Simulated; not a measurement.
Chalcopyrite AgInSe2, treated with PBE-D3(BJ) (PAW).

Settings: plane-wave cutoff 520 eV, 8×8×8 k mesh, Fermi–Dirac smearing 0.01 eV, no spin polarisation, scalar-relativistic PAW data made under PBE.

Computed at the level's own relaxed cell.

Problem. Predict the lattice constant a and c axis length.

Solution. 
- lattice constant a: 6.114 Å
- c axis length: 11.875 Å

Note: the relaxation could not lower the start's symmetry, so the cell can be a saddle point above a distorted one.

Spin–orbit coupling is not included.

The result took around 4 core-minutes (rough).
